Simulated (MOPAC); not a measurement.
# PM6-ORG run of C4H9N (pyrrolidine)

What is the vertical ionisation energy of C4H9N (pyrrolidine) at PM6-ORG? 

The results are computed with MOPAC 23.2.5.

6 further runs of the same task are left out: 6 set aside as unsound or not needed.

## (1) The structure to begin with

C4H9N: 14 atoms, total charge 0, spin state singlet. As SMILES, `C1CCNC1`. Geometry: optimised at PM6-ORG. This is one conformer, not always the lowest.

Bond lengths: C1–C2 1.539 Å, C2–C3 1.550 Å, C3–N4 1.473 Å, C1–C5 1.550 Å, N4–C5 1.473 Å, C1–H6 1.099 Å, C1–H7 1.099 Å, C2–H8 1.099 Å, C2–H9 1.099 Å, C3–H10 1.111 Å, C3–H11 1.107 Å, N4–H12 0.973 Å, C5–H13 1.111 Å, C5–H14 1.107 Å. Some angles: C1–C2–C3 105.2°, C2–C1–C5 105.2°, C2–C3–N4 107.9°, C3–N4–C5 105.9°, C1–C5–N4 107.9°, C1–C2–H8 111.5°, C1–C2–H9 111.9°, C3–C2–H8 111.3°, C3–C2–H9 111.4°, C2–C1–H6 111.5°.

## (2) The harmonic vibrations at PM6-ORG

c4h9n.mop

```
PM6-ORG CHARGE=0 THERMO(298,398,100) FORCE AUX(PRECISION=6) THREADS=1
job C4H9N

C     -0.895052 1     0.733078 1     0.249734 1
C      0.032863 1    -0.059970 1     1.186834 1
C      1.072488 1    -0.732421 1     0.254952 1
N      0.537563 1    -0.699235 1    -1.116765 1
C     -0.347313 1     0.476474 1    -1.177072 1
H     -1.939152 1     0.403049 1     0.342931 1
H     -0.900357 1     1.805087 1     0.489840 1
H     -0.525238 1    -0.806934 1     1.768520 1
H      0.519586 1     0.589613 1     1.927171 1
H      2.032803 1    -0.174054 1     0.284370 1
H      1.315231 1    -1.760278 1     0.587521 1
H      0.004945 1    -1.500323 1    -1.264848 1
H      0.237435 1     1.353886 1    -1.527815 1
H     -1.165339 1     0.350684 1    -1.912534 1
```

The run is started by

```
$ mopac c4h9n.mop
```

c4h9n.out:

```text
MOPAC v23.2.5
PM6-ORG CALCULATION RESULTS
[...]
           Empirical Formula: C4 H9 N  =    14 atoms
      MOLECULAR POINT GROUP   :   C1
[...]
 DIPOLE           X         Y         Z       TOTAL
 POINT-CHG.     0.000    -0.771     0.019     0.771
 HYBRID         0.001    -0.830    -0.615     1.033
 SUM            0.001    -1.601    -0.596     1.708
          GRADIENT NORM =   0.08964
[...]
          ZERO POINT ENERGY      76.311 KCAL/MOL
[...]
 FREQUENCY            86.86         C  1 -- C  2         +20.3% (672.0%)      0.0%
[...]
 FREQUENCY           219.12         N  4 -- C  5         +23.7% (272.8%)      0.0%
[...]
 FREQUENCY          2870.80         C  5 -- H 14         +35.9% ( 60.5%)     98.6%
[...]
 FREQUENCY          2894.06         C  2 -- H  9         +22.3% ( 47.6%)     97.3%
[...]
 FREQUENCY          2911.38         C  1 -- H  7         +24.1% ( 49.2%)     97.3%
[...]
 FREQUENCY          2977.58         N  4 -- H 12         +96.6% ( 98.8%)     99.7%
[...]
   TEMP. (K)   PARTITION FUNCTION   H.O.F.    ENTHALPY  HEAT CAPACITY ENTROPY
                                   KCAL/MOL   CAL/MOLE    CAL/K/MOL  CAL/K/MOL
 298.00  VIB.     0.5618D+01                  1367.8069    12.0806     8.0197
         ROT.     0.6632D+05                   888.2803     2.9808    25.0433
         INT.     0.3726D+06                  2256.0872    15.0614    33.0630
         TRA.     0.5799D+27                  1480.4672     4.9680    38.7000
         TOT.                       -7.512    3736.5543    20.0294    71.7629
 298.00  VIB.     0.5618D+01                  1367.8069    12.0806     8.0197
         ROT.     0.6632D+05                   888.2803     2.9808    25.0433
[...]
           FORCE CONSTANT IN CARTESIAN COORDINATES (Millidynes/A)
    ATOM   CHEMICAL       X               Y               Z
   NUMBER   SYMBOL  FORCE CONSTANT  FORCE CONSTANT  FORCE CONSTANT
      1       C        7.235818        7.445986        7.619022
      2       C        7.235061        7.447003        7.620504
      3       C        8.710987        6.724484        7.682431
      4       N        8.412262        5.324632        7.480878
      5       C        8.707524        6.721145        7.682449
      6       H        1.301597        1.634706        2.814561
      7       H        1.297072        1.643562        2.811354
      8       H        1.301548        1.625892        2.823076
      9       H        1.298695        1.649925        2.803664
     10       H        1.027292        1.085220        3.613270
[...]
 * JOB ENDED NORMALLY *
[...]
```

Run time: 0.3 s. Hardware: 1 thread of Arm Neoverse N1, shared host.

## (3) The doublet cation: a single-point energy at PM6-ORG

run.mop

```
PM6-ORG UHF 1SCF CHARGE=1 DISP AUX(PRECISION=6) THREADS=1
C4H9N charge 1

C -0.895052 1 0.733078 1 0.249734 1
C 0.032863 1 -0.059970 1 1.186834 1
C 1.072488 1 -0.732421 1 0.254952 1
N 0.537563 1 -0.699235 1 -1.116765 1
C -0.347313 1 0.476474 1 -1.177072 1
H -1.939152 1 0.403049 1 0.342931 1
H -0.900357 1 1.805087 1 0.489840 1
H -0.525238 1 -0.806934 1 1.768520 1
H 0.519586 1 0.589613 1 1.927171 1
H 2.032803 1 -0.174054 1 0.284370 1
H 1.315231 1 -1.760278 1 0.587521 1
H 0.004945 1 -1.500323 1 -1.264848 1
H 0.237435 1 1.353886 1 -1.527815 1
H -1.165339 1 0.350684 1 -1.912534 1
```

The run is started by

```
$ mopac run.mop
```

run.out, shortened:

```text
MOPAC v23.2.5
PM6-ORG CALCULATION RESULTS
[...]
           Empirical Formula: C4 H9 N  =    14 atoms
      MOLECULAR POINT GROUP   :   C1
[...]
     SCF FIELD WAS ACHIEVED
[...]
                              SUM =        190.36809 KCAL/MOL = FINAL HEAT OF FORMATION
          TOTAL ENERGY            =       -781.26383 EV
          ELECTRONIC ENERGY       =      -3297.80725 EV
          CORE-CORE REPULSION     =       2516.54342 EV
          COSMO AREA              =        115.93 SQUARE ANGSTROMS
          COSMO VOLUME            =        103.58 CUBIC ANGSTROMS
          IONIZATION POTENTIAL    =         17.073901 EV
          ALPHA SOMO LUMO (EV)    =        -17.124 -4.000
          BETA  SOMO LUMO (EV)    =        -17.074 -8.141
          NO. OF ALPHA ELECTRONS  =         15
          NO. OF BETA  ELECTRONS  =         14
          MOLECULAR WEIGHT        =         71.1218         POINT GROUP:  C1
[...]
                             CARTESIAN COORDINATES
   1    C       -0.895052000     0.733078000     0.249734000
[...]
              NET ATOMIC CHARGES AND DIPOLE CONTRIBUTIONS
  ATOM NO.   TYPE          CHARGE      No. of ELECS.   s-Pop       p-Pop
    1          C          -0.086313        4.0863     1.01076     3.07555
    2          C          -0.086272        4.0863     1.01077     3.07550
    3          C          -0.062880        4.0629     1.04033     3.02255
    4          N           0.209838        4.7902     1.60816     3.18201
    5          C          -0.062872        4.0629     1.04032     3.02255
    6          H           0.094332        0.9057     0.90567
    7          H           0.104787        0.8952     0.89521
    8          H           0.094244        0.9058     0.90576
    9          H           0.104887        0.8951     0.89511
   10          H           0.122592        0.8774     0.87741
   11          H           0.110574        0.8894     0.88943
   12          H           0.223918        0.7761     0.77608
[...]
 DIPOLE           X         Y         Z       TOTAL
 POINT-CHG.     0.425    -1.246    -1.474     1.976
 HYBRID         0.168    -0.403    -0.507     0.669
 SUM            0.593    -1.649    -1.981     2.645
[...]
                    (S**2)  =    0.757363
[...]
 * JOB ENDED NORMALLY *
[...]
```

Run time: 0.04 s. Hardware: 1 thread of Arm Neoverse N1, shared host.

## (4) What came out

At PM6-ORG:

| quantity | value |
| --- | --- |
| run 2, PM6-ORG: heat of formation | -7.5 kcal/mol |
| run 2, PM6-ORG: lowest harmonic wavenumber | 87 cm⁻¹ |
| run 2, PM6-ORG: highest harmonic wavenumber | 2978 cm⁻¹ |
| run 2, PM6-ORG: zero-point energy | 319.3 kJ/mol |
| doublet cation: total energy | -28.71092 Eh |
| doublet cation: HOMO energy (over α and β) | -17.07 eV |
| doublet cation: LUMO energy (over α and β) | -8.14 eV |
| doublet cation: dispersion energy | -101.92 kJ/mol |
| doublet cation: heat of formation | 190.4 kcal/mol |
| doublet cation: ⟨S²⟩ | 0.757 |
| vertical ionisation energy (to the doublet cation) | 8.581 eV |

What this shows: Removing an electron at fixed nuclei costs 8.58 eV (198 kcal/mol). All 36 modes (run 2, PM6-ORG) are real, so the shape is a minimum at this level.
